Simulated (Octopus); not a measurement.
# NClO (nitrosyl chloride): a chain of runs

Aim: energy and forces (PZ81 LDA), then a calculation of the kind “unoccupied” (PZ81 LDA), then the excited states (TD-PZ81 LDA) of NClO (nitrosyl chloride). The setting varied is the extra states. 

The calculation is run with Octopus 16.4.

5 further runs of the same task are left out: 5 set aside as unsound or not needed.

## 1. The molecule

NClO: 3 atoms, total charge 0, spin state singlet. As SMILES, `O=NCl`. The shape is that of a PBE0-D4/def2-TZVP optimisation.

Bond lengths: O1–N2 1.127 Å, N2–Cl3 1.944 Å. Angles: O1–N2–Cl3 113.9°.

## 2. Energy and forces at PZ81 LDA (scalar, in the pseudopotentials, pseudodojo_pbe potentials, box margin 4 angstrom, extra states 0, grid spacing 0.18 angstrom, mix field default) (run 1)

Contents of geometry.xyz:

```xyz
3

O      1.000080    -0.338337     0.513880
N      0.052050    -0.599557    -0.035840
Cl    -1.052130     0.937893    -0.478040
```

Run with:

```bash
$ OMP_NUM_THREADS=1 octopus > gs.log
```

Log:

```text
Version                : 16.4
************************** Calculation Mode **************************
Input: [CalculationMode = gs]
Input: [SpinComponents = unpolarized]
******************************* Space ********************************
Octopus will run in 3 dimension(s).
Octopus will treat the system as periodic in 0 dimension(s).
Input: [AllElectronType = no]
Input: [PseudopotentialSet = pseudodojo_pbe]
Reading Coordinates from geometry.xyz
****************************** Species *******************************
  Species 'O'
    type             : pseudopotential
    file format      : UPF2
    valence charge   : 6.0
    atomic number    :   8
    form on file     : kleinman-bylander
    lmax             : 2
    llocal           : -1
    projectors per l : 2
    total projectors : 6
    application form : kleinman-bylander
    orbitals         :  4
    bound orbitals   :  4
  Species 'N'
    type             : pseudopotential
    file format      : UPF2
    valence charge   : 5.0
    atomic number    :   7
    form on file     : kleinman-bylander
    lmax             : 1
    llocal           : -1
    projectors per l : 2
    total projectors : 4
    application form : kleinman-bylander
    orbitals         :  4
    bound orbitals   :  4
  Species 'Cl'
    type             : pseudopotential
    file format      : UPF2
    valence charge   : 7.0
    atomic number    :  17
    form on file     : kleinman-bylander
    lmax             : 2
    llocal           : -1
    projectors per l : 2
    total projectors : 6
    application form : kleinman-bylander
    orbitals         :  4
    bound orbitals   :  4
***************************** Symmetries *****************************
Symmetry elements : (sigma)
Symmetry group    : Cs
Input: [CurvMethod = curv_affine]
Input: [DerivativesStencil = stencil_star]
Input: [SmearingFunction = semiconducting]
Input: [SymmetrizeDensity = no]
******************************* States *******************************
Total electronic charge  =       18.000
Number of states         =        9
States block-size        =        4
************************** Parallelization ***************************
Info: Octopus will run in *serial*
******************************** Grid ********************************
Simulation Box:
  Type = minimum
  Radius  [A] =   4.000
Main mesh:
  Spacing [A] = ( 0.180, 0.180, 0.180)    volume/point [A^3] =      0.00583
  # inner mesh =      71214
  # total mesh =     104057
  Grid Cutoff [eV] =  1160.586810    Grid Cutoff [Ry] =    85.301565
Input: [StatesPack = yes]
** Warning:
**   The XCFunctional that you selected does not match the one used
**   to generate the pseudopotentials.
Input: [StatesOrthogonalization = cholesky_serial]
**************************** Theory Level ****************************
Input: [TheoryLevel = kohn_sham]
Exchange-correlation:
  Exchange
    Slater exchange (LDA)
  Correlation
    Perdew & Zunger (Modified) (LDA)
****************************** Hartree *******************************
Input: [DressedOrbitals = no]
The chosen Poisson solver is 'interpolating scaling functions'
Input: [FilterPotentials = filter_TS]
Info: Pseudopotential for O
  Radii for localized parts:
    local part     =  1.2 A
    non-local part =  1.2 A
    orbitals       =  3.8 A
Info: Pseudopotential for N
  Radii for localized parts:
    local part     =  1.2 A
    non-local part =  1.1 A
    orbitals       =  4.2 A
Info: Pseudopotential for Cl
  Radii for localized parts:
    local part     =  1.2 A
    non-local part =  1.4 A
    orbitals       =  4.2 A
Input: [RelativisticCorrection = non_relativistic]
Input: [DFTULevel = dft_u_none]
Input: [MagneticConstrain = 0]
****************** Approximate memory requirements *******************
Mesh
  global  :       0.8 MiB
  local   :       3.2 MiB
  total   :       4.0 MiB
States
  real    :       7.1 MiB (par_kpoints + par_states + par_domains)
  complex :      14.3 MiB (par_kpoints + par_states + par_domains)
Info: Generating external potential
      done.
Input: [InteractionTiming = timing_exact]
Info: Octopus initialization completed.
Info: Starting calculation mode.
Info: Allocating ground state wave-functions
      Block       1 contains       4 states:       1 -       4
      Block       2 contains       4 states:       5 -       8
      Block       3 contains       1 states:       9 -       9
Info: Ground-state allocation done.
Info: Could not find 'restart/gs' directory for restart.
Info: No restart information will be read.
** Warning:
**   Unable to read wavefunctions.
**   Starting from scratch!
**************************** Eigensolver *****************************
Input: [Eigensolver = cg]
Input: [Preconditioner = pre_filter]
Input: [PreconditionerFilterFactor = 0.5000]
Input: [SubspaceDiagonalization = standard]
Input: [MixField = potential] (what to mix during SCF cycles)
Input: [MixingScheme = broyden]
Info: Mixing uses    4 steps and restarts after   20 steps.
Input: [LCAOStart = lcao_states]
Input: [LCAOScaleFactor = 1.000]
Input: [LCAOMaximumOrbitalRadius = 10.58 A]
Info: Double-precision storage for     3 extra orbitals will be allocated.
Info: Unnormalized total charge =     17.999302
Info: Renormalized total charge =     18.000000
Info: Setting up Hamiltonian.
Info: Performing initial LCAO calculation with     12 orbitals.
Info: Getting Hamiltonian matrix elements.
Eigenvalues [eV]
 #st  Spin   Eigenvalue      Occupation
   1   --   -32.398921       2.000000
   2   --   -21.557806       2.000000
   3   --   -17.640431       2.000000
   4   --   -13.977900       2.000000
   5   --   -13.648094       2.000000
   6   --   -13.219888       2.000000
   7   --    -8.775599       2.000000
   8   --    -8.617310       2.000000
   9   --    -7.821585       2.000000
Info: Ground-state restart information will be written to 'restart/gs'.
Info: SCF using real wavefunctions.
Info: Starting SCF iteration.
*********************** SCF CYCLE ITER #    1 ************************
 etot  = -1.17345133E+03 abs_ev   =  5.51E+00 rel_ev   =  1.96E-02
 ediff =        4.31E+01 abs_dens =  1.66E+00 rel_dens =  9.20E-02
Converged eigenvectors: 0
#  State  Eigenvalue [eV]  Occupation    Error
      1      -33.247235    2.000000   ( 7.6E-02)
      2      -21.622570    2.000000   ( 1.8E-02)
      3      -17.824376    2.000000   ( 3.4E-02)
      4      -14.454255    2.000000   ( 6.2E-02)
      5      -14.067277    2.000000   ( 7.3E-02)
      6      -13.730739    2.000000   ( 5.7E-02)
      7       -8.815335    2.000000   ( 1.6E-02)
      8       -8.656931    2.000000   ( 1.7E-02)
      9       -7.995292    2.000000   ( 3.6E-02)
                                                                     ^
*********************** SCF CYCLE ITER #    2 ************************
 etot  = -1.18455136E+03 abs_ev   =  4.44E-01 rel_ev   =  1.58E-03
 ediff =        4.08E-01 abs_dens =  6.23E-01 rel_dens =  3.46E-02
Converged eigenvectors: 0
#  State  Eigenvalue [eV]  Occupation    Error
      1      -33.775392    2.000000   ( 1.1E-02)
      2      -21.284340    2.000000   ( 1.3E-02)
      3      -17.774516    2.000000   ( 9.8E-03)
      4      -14.651787    2.000000   ( 1.5E-02)
      5      -14.575117    2.000000   ( 1.7E-02)
      6      -13.957025    2.000000   ( 1.4E-02)
      7       -8.294019    2.000000   ( 9.7E-03)
      8       -8.061298    2.000000   ( 6.9E-03)
      9       -7.818348    2.000000   ( 8.2E-03)
                                                                     ^
[eigenvalue tables of the cycles between left out]
*********************** SCF CYCLE ITER #    3 ************************
 etot  = -1.17830051E+03 abs_ev   =  3.41E+00 rel_ev   =  1.23E-02
 ediff =        2.30E-01 abs_dens =  1.16E-01 rel_dens =  6.43E-03
*********************** SCF CYCLE ITER #    4 ************************
 etot  = -1.16853337E+03 abs_ev   =  4.32E+00 rel_ev   =  1.59E-02
 ediff =        3.59E-01 abs_dens =  1.94E-01 rel_dens =  1.08E-02
*********************** SCF CYCLE ITER #    5 ************************
 etot  = -1.16851411E+03 abs_ev   =  1.13E-01 rel_ev   =  4.16E-04
 ediff =        7.08E-04 abs_dens =  5.07E-02 rel_dens =  2.82E-03
*********************** SCF CYCLE ITER #    6 ************************
 etot  = -1.17203566E+03 abs_ev   =  1.04E+00 rel_ev   =  3.81E-03
 ediff =        1.29E-01 abs_dens =  1.05E-01 rel_dens =  5.83E-03
*********************** SCF CYCLE ITER #    7 ************************
 etot  = -1.17270861E+03 abs_ev   =  1.32E-01 rel_ev   =  4.83E-04
 ediff =        2.47E-02 abs_dens =  2.05E-02 rel_dens =  1.14E-03
*********************** SCF CYCLE ITER #    8 ************************
 etot  = -1.17101667E+03 abs_ev   =  4.14E-01 rel_ev   =  1.51E-03
 ediff =        6.22E-02 abs_dens =  5.77E-02 rel_dens =  3.20E-03
*********************** SCF CYCLE ITER #    9 ************************
 etot  = -1.17057803E+03 abs_ev   =  3.95E-03 rel_ev   =  1.44E-05
 ediff =        1.61E-02 abs_dens =  2.30E-02 rel_dens =  1.28E-03
*********************** SCF CYCLE ITER #   10 ************************
 etot  = -1.17108972E+03 abs_ev   =  1.27E-01 rel_ev   =  4.62E-04
 ediff =        1.88E-02 abs_dens =  1.73E-02 rel_dens =  9.60E-04
*********************** SCF CYCLE ITER #   11 ************************
 etot  = -1.17163777E+03 abs_ev   =  9.39E-02 rel_ev   =  3.43E-04
 ediff =        2.01E-02 abs_dens =  1.96E-02 rel_dens =  1.09E-03
*********************** SCF CYCLE ITER #   12 ************************
 etot  = -1.17126293E+03 abs_ev   =  9.65E-02 rel_ev   =  3.53E-04
 ediff =        1.38E-02 abs_dens =  1.23E-02 rel_dens =  6.85E-04
*********************** SCF CYCLE ITER #   13 ************************
 etot  = -1.17117391E+03 abs_ev   =  7.75E-03 rel_ev   =  2.83E-05
 ediff =        3.27E-03 abs_dens =  3.73E-03 rel_dens =  2.07E-04
*********************** SCF CYCLE ITER #   14 ************************
 etot  = -1.17126659E+03 abs_ev   =  2.10E-02 rel_ev   =  7.67E-05
 ediff =        3.41E-03 abs_dens =  3.34E-03 rel_dens =  1.85E-04
*********************** SCF CYCLE ITER #   15 ************************
 etot  = -1.17125524E+03 abs_ev   =  6.54E-03 rel_ev   =  2.39E-05
 ediff =        4.17E-04 abs_dens =  3.77E-04 rel_dens =  2.10E-05
*********************** SCF CYCLE ITER #   16 ************************
 etot  = -1.17122702E+03 abs_ev   =  6.41E-03 rel_ev   =  2.34E-05
 ediff =        1.04E-03 abs_dens =  9.54E-04 rel_dens =  5.30E-05
*********************** SCF CYCLE ITER #   17 ************************
 etot  = -1.17121206E+03 abs_ev   =  1.69E-03 rel_ev   =  6.17E-06
 ediff =        5.50E-04 abs_dens =  5.96E-04 rel_dens =  3.31E-05
*********************** SCF CYCLE ITER #   18 ************************
 etot  = -1.17121748E+03 abs_ev   =  1.56E-03 rel_ev   =  5.70E-06
 ediff =        1.99E-04 abs_dens =  1.70E-04 rel_dens =  9.47E-06
*********************** SCF CYCLE ITER #   19 ************************
 etot  = -1.17121939E+03 abs_ev   =  4.95E-04 rel_ev   =  1.81E-06
 ediff =        7.04E-05 abs_dens =  5.91E-05 rel_dens =  3.28E-06
*********************** SCF CYCLE ITER #   20 ************************
 etot  = -1.17121749E+03 abs_ev   =  4.23E-04 rel_ev   =  1.55E-06
 ediff =        6.99E-05 abs_dens =  6.60E-05 rel_dens =  3.67E-06
*********************** SCF CYCLE ITER #   21 ************************
 etot  = -1.17121648E+03 abs_ev   =  1.12E-04 rel_ev   =  4.10E-07
 ediff =        3.72E-05 abs_dens =  3.94E-05 rel_dens =  2.19E-06
*********************** SCF CYCLE ITER #   22 ************************
 etot  = -1.17121757E+03 abs_ev   =  2.55E-04 rel_ev   =  9.31E-07
 ediff =        3.99E-05 abs_dens =  3.58E-05 rel_dens =  1.99E-06
*********************** SCF CYCLE ITER #   23 ************************
 etot  = -1.17121746E+03 abs_ev   =  5.86E-05 rel_ev   =  2.14E-07
 ediff =        3.86E-06 abs_dens =  4.94E-06 rel_dens =  2.74E-07
*********************** SCF CYCLE ITER #   24 ************************
 etot  = -1.17121729E+03 abs_ev   =  4.08E-05 rel_ev   =  1.49E-07
 ediff =        6.34E-06 abs_dens =  5.61E-06 rel_dens =  3.11E-07
*********************** SCF CYCLE ITER #   25 ************************
 etot  = -1.17121730E+03 abs_ev   =  6.78E-06 rel_ev   =  2.48E-08
 ediff =        2.94E-07 abs_dens =  4.95E-07 rel_dens =  2.75E-08
Converged eigenvectors: 0
#  State  Eigenvalue [eV]  Occupation    Error
      1      -33.269954    2.000000   ( 8.4E-08)
      2      -20.990785    2.000000   ( 2.0E-08)
      3      -17.366411    2.000000   ( 2.0E-08)
      4      -14.380898    2.000000   ( 1.3E-08)
      5      -14.273800    2.000000   ( 4.4E-08)
      6      -13.257954    2.000000   ( 1.7E-08)
      7       -8.095931    2.000000   ( 9.9E-09)
      8       -7.764474    2.000000   ( 6.2E-08)
      9       -7.426224    2.000000   ( 1.3E-08)
                                                                     ^
*********************** SCF CYCLE ITER #   26 ************************
 etot  = -1.17121733E+03 abs_ev   =  7.41E-06 rel_ev   =  2.71E-08
 ediff =        1.17E-06 abs_dens =  1.05E-06 rel_dens =  5.85E-08
Converged eigenvectors: 0
#  State  Eigenvalue [eV]  Occupation    Error
      1      -33.269955    2.000000   ( 1.0E-08)
      2      -20.990785    2.000000   ( 2.7E-08)
      3      -17.366412    2.000000   ( 1.5E-08)
      4      -14.380899    2.000000   ( 8.2E-09)
      5      -14.273801    2.000000   ( 2.2E-08)
      6      -13.257955    2.000000   ( 1.1E-08)
      7       -8.095930    2.000000   ( 3.0E-08)
      8       -7.764473    2.000000   ( 3.4E-08)
      9       -7.426224    2.000000   ( 3.8E-08)
                                                                     ^
Info: SCF converged in   26 iterations
** Warning:
**   Some of the states are not fully converged!
Info: Number of matrix-vector products:       3352
Octopus emitted 3 warnings.
```

Run time: 44 s. Hardware: 1 thread of Intel Xeon at 2.50GHz (Skylake/Cascade Lake), shared host; peak memory 0.09 GiB.

(Continued in part 2 of 2.)
